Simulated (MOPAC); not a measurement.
# C3H3NO (isoxazole): PM6-DH+

Aim: the vertical ionisation energy of C3H3NO (isoxazole) at PM6-DH+, from 2 runs. 

Program for the calculation: MOPAC 23.2.5.

4 further runs of the same task are left out: 4 set aside as unsound or not needed.

## 1. The molecule

C3H3NO: 8 atoms, total charge 0, spin state singlet. SMILES: `c1cnoc1`. The shape was relaxed beforehand at PM6-DH+.

Bond lengths: C1–C2 1.452 Å, C2–N3 1.335 Å, N3–O4 1.383 Å, C1–C5 1.368 Å, O4–C5 1.400 Å, C1–H6 1.072 Å, C2–H7 1.082 Å, C5–H8 1.068 Å. Some angles: C1–C2–N3 109.6°, C2–C1–C5 104.8°, C2–N3–O4 108.4°, N3–O4–C5 107.9°, C1–C5–O4 109.4°, C1–C2–H7 126.3°, N3–C2–H7 124.1°, C2–C1–H6 125.7°, C5–C1–H6 129.5°, C1–C5–H8 136.5°.

## 2. Vibrational wavenumbers at PM6-DH+

c3h3no.mop reads:

```
THERMO FORCE PM6-DH+ AUX(PRECISION=6) THREADS=1
frequencies of C3H3NO
c1cnoc1
C     -0.459330 1     0.331391 1     0.555039 1
C      0.956163 1     0.010482 1     0.595245 1
N      1.323436 1    -0.539352 1    -0.564814 1
O      0.213437 1    -0.603362 1    -1.388096 1
C     -0.872577 1    -0.065670 1    -0.687672 1
H     -1.021563 1     0.781679 1     1.348639 1
H      1.628096 1     0.181589 1     1.425290 1
H     -1.789448 1    -0.066012 1    -1.235717 1
```

Launch:

```
$ mopac c3h3no.mop
```

c3h3no.out:

```text
MOPAC v23.2.5
PM6-DH+ CALCULATION RESULTS
[...]
           Empirical Formula: C3 H3 N O  =     8 atoms
      MOLECULAR POINT GROUP   :   Cs
[...]
 DIPOLE           X         Y         Z       TOTAL
 POINT-CHG.    -1.572    -1.389     0.000     2.097
 HYBRID        -0.677    -0.177    -0.000     0.700
 SUM           -2.249    -1.566     0.000     2.740
          GRADIENT NORM =   0.10051
[...]
          ZERO POINT ENERGY      33.833 KCAL/MOL
[...]
 FREQUENCY           504.06         C 1 -- C 5         +21.4% ( 79.8%)      0.0%
[...]
 FREQUENCY           551.09         C 2 -- N 3         +23.3% ( 77.0%)      0.0%
[...]
 FREQUENCY          1603.29         C 1 -- C 5         +22.3% ( 82.3%)    100.0%
[...]
 FREQUENCY          2759.86         C 2 -- H 7         +80.5% ( 92.4%)    100.0%
[...]
 FREQUENCY          2768.94         C 5 -- H 8         +75.4% ( 89.6%)    100.0%
[...]
 FREQUENCY          2794.35         C 1 -- H 6         +87.3% ( 95.8%)    100.0%
[...]
   TEMP. (K)   PARTITION FUNCTION   H.O.F.    ENTHALPY  HEAT CAPACITY ENTROPY
                                   KCAL/MOL   CAL/MOLE    CAL/K/MOL  CAL/K/MOL
 298.00  VIB.     0.1313D+01                   543.5578     6.8067     2.3648
         ROT.     0.4237D+05                   888.2803     2.9808    24.1529
         INT.     0.5562D+05                  1431.8381     9.7875    26.5177
         TRA.     0.5549D+27                  1480.4672     4.9680    38.6124
         TOT.                       23.094    2912.3052    14.7556    65.1301
 200.00  VIB.     0.1060D+01                   101.9661     2.3932     0.6265
         ROT.     0.2330D+05                   596.1613     2.9808    22.9643
[...]
           FORCE CONSTANT IN CARTESIAN COORDINATES (Millidynes/A)
    ATOM   CHEMICAL       X               Y               Z
   NUMBER   SYMBOL  FORCE CONSTANT  FORCE CONSTANT  FORCE CONSTANT
      1       C        8.351235       12.143319        2.005592
      2       C        8.504318       11.862875        2.189438
      3       N        7.431207        9.636903        1.153877
      4       O        5.914950        7.800740        1.078084
      5       C        9.051605       10.737589        1.959093
      6       H        1.924141        3.111321        0.347287
      7       H        1.886029        3.073706        0.376669
      8       H        3.314881        1.620487        0.335763
[...]
 * JOB ENDED NORMALLY *
[...]
```

Wall time 0.14 s (1 thread of Arm Neoverse N1, shared host).

## 3. The doublet cation: a single-point energy at PM6-DH+

input.mop reads:

```
PM6-DH+ UHF 1SCF DISP CHARGE=1 DOUBLET AUX(PRECISION=9) THREADS=1


C     -0.459330 1     0.331391 1     0.555039 1
C      0.956163 1     0.010482 1     0.595245 1
N      1.323436 1    -0.539352 1    -0.564814 1
O      0.213437 1    -0.603362 1    -1.388096 1
C     -0.872577 1    -0.065670 1    -0.687672 1
H     -1.021563 1     0.781679 1     1.348639 1
H      1.628096 1     0.181589 1     1.425290 1
H     -1.789448 1    -0.066012 1    -1.235717 1
```

Launch:

```
$ mopac input.mop
```

input.out, shortened:

```text
MOPAC v23.2.5
PM6-DH+ CALCULATION RESULTS
[...]
           Empirical Formula: C3 H3 N O  =     8 atoms
      MOLECULAR POINT GROUP   :   Cs
[...]
     SCF FIELD WAS ACHIEVED
[...]
                              SUM =        259.50464 KCAL/MOL = FINAL HEAT OF FORMATION
          TOTAL ENERGY            =       -866.65315 EV
          ELECTRONIC ENERGY       =      -2777.32867 EV
          CORE-CORE REPULSION     =       1910.67552 EV
          COSMO AREA              =         97.28 SQUARE ANGSTROMS
          COSMO VOLUME            =         82.45 CUBIC ANGSTROMS
          IONIZATION POTENTIAL    =         17.838636 EV
          ALPHA SOMO LUMO (EV)    =        -17.936 -7.581
          BETA  SOMO LUMO (EV)    =        -17.839 -9.905
          NO. OF ALPHA ELECTRONS  =         13
          NO. OF BETA  ELECTRONS  =         12
          MOLECULAR WEIGHT        =         69.0628         POINT GROUP:  Cs
[...]
              NET ATOMIC CHARGES AND DIPOLE CONTRIBUTIONS
  ATOM NO.   TYPE          CHARGE      No. of ELECS.   s-Pop       p-Pop
    1          C          -0.025048        4.0250     1.16520     2.85985
    2          C          -0.126025        4.1260     1.15141     2.97462
    3          N           0.128695        4.8713     1.77144     3.09986
    4          O           0.049959        5.9500     1.90320     4.04684
    5          C           0.208301        3.7917     1.19687     2.59483
    6          H           0.248360        0.7516     0.75164
    7          H           0.268403        0.7316     0.73160
    8          H           0.247354        0.7526     0.75265
 DIPOLE           X         Y         Z       TOTAL
 POINT-CHG.    -2.903     1.401     1.781     3.683
 HYBRID        -0.675     0.200     0.099     0.711
 SUM           -3.578     1.601     1.881     4.348
[...]
                    (S**2)  =    0.834861
[...]
 * JOB ENDED NORMALLY *
[...]
```

Run time: 0.04 s. Hardware: 1 thread of Arm Neoverse N1, shared host.

## 4. Results

Level: PM6-DH+.

| quantity | value |
| --- | --- |
| run 2, PM6-DH+: heat of formation | 23.1 kcal/mol |
| run 2, PM6-DH+: lowest harmonic wavenumber | 504 cm⁻¹ |
| run 2, PM6-DH+: highest harmonic wavenumber | 2794 cm⁻¹ |
| run 2, PM6-DH+: zero-point energy | 141.6 kJ/mol |
| doublet cation: total energy | -31.84892 Eh |
| doublet cation: HOMO energy (over α and β) | -17.84 eV |
| doublet cation: LUMO energy (over α and β) | -9.90 eV |
| doublet cation: dispersion energy | -1.00 kJ/mol |
| doublet cation: heat of formation | 259.5 kcal/mol |
| doublet cation: ⟨S²⟩ | 0.835 |
| vertical ionisation energy (to the doublet cation) | 10.252 eV |

**Reading.** Removing an electron at fixed nuclei costs 10.25 eV (236 kcal/mol). All 18 modes (run 2, PM6-DH+) are real, so the shape is a minimum at this level.
